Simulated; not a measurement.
The input, for the program:

```yaml
crystal:
  periodic: [false, false, false]
  atoms:
    - {symbol: Al, position_ang: [0.000000, 0.000000, 0.000000]}
    - {symbol: C, position_ang: [0.000000, 0.000000, 4.356000]}
basis:
  gaussian: {orbitals: def2-mTZVP}
magnetization: {spin_polarized: false, initial_magnetization: 1}
correlation: {active_space: {ras: {orbitals: [3, 1, 31], electrons: 7, max_holes: 2, max_particles: 2}, fixed_orbitals: true}}
output: {forces: true}
```

```sh
$ dft run in.yaml --threads 1 --pin off --events-out ev --progress --plain --max-ram 2393MiB
```

Log:

```
365 factors; integrals over basis functions are off by at most 5.2e-4 eV
mean field evaluation 1: about -7602.8300 eV, gradient 1.3e1 eV
mean field evaluation 2: about -7602.8315 eV, gradient 1.3e1 eV
mean field evaluation 4: about -7602.7937 eV, gradient 1.7e1 eV
mean field evaluation 8: about -7604.8466 eV, gradient 2.3e0 eV
mean field evaluation 16: about -7604.8756 eV, gradient 1.1e-3 eV
mean field evaluation 32: about -7597.9153 eV, gradient 1.9e1 eV
mean field evaluation 64: about -7604.8272 eV, gradient 1.0e-2 eV
mean field evaluation 96: about -7604.7495 eV, gradient 3.1e0 eV
mean field evaluation 128: about -7604.8576 eV, gradient 2.5e-1 eV
mean field evaluation 160: about -7604.8272 eV, gradient 1.8e-3 eV
mean field evaluation 192: about -7603.1113 eV, gradient 1.5e-1 eV
mean field evaluation 224: about -7604.8863 eV, gradient 3.2e-1 eV
mean field evaluation 256: about -7604.7650 eV, gradient 1.5e0 eV
mean field evaluation 288: about -7604.8272 eV, gradient 1.2e-6 eV
mean field evaluation 320: about -7604.8720 eV, gradient 9.7e-1 eV
mean field evaluation 352: about -7604.8027 eV, gradient 5.1e-6 eV
mean field -7604.88778166 eV, -279.4744711977 hartree, gradient 4.0e-6 eV, S^2 0.750000; 23 other end points of the search recorded, 0 dependent functions left out
reference -7604.88778166 eV, -279.4744711977 hartree; 10, 9 occupied and 31, 32 virtual orbitals, 365 factors
state -7608.45049134 eV, -279.6053983638 hartree
the calculation of the forces begins
Total energy: -7608.45049134 eV, -279.6053983638 hartree
Atom 0 at     0.000000     0.000000     0.000000 Å, force    -0.000000     0.000000     0.136757 eV/Å
Atom 1 at     0.000000     0.000000     4.356000 Å, force    -0.000000    -0.000000    -0.136757 eV/Å
Dipole moment:     0.000000    -0.000000    -0.187325 e Å
```

Forces (eV/Å):
```
Al   0.000  0.000  0.137
C    0.000  0.000 -0.137
```

Ran on 1 thread of Arm Neoverse V1, shared host: 3.5 s wall, 0.12 GiB peak host memory.
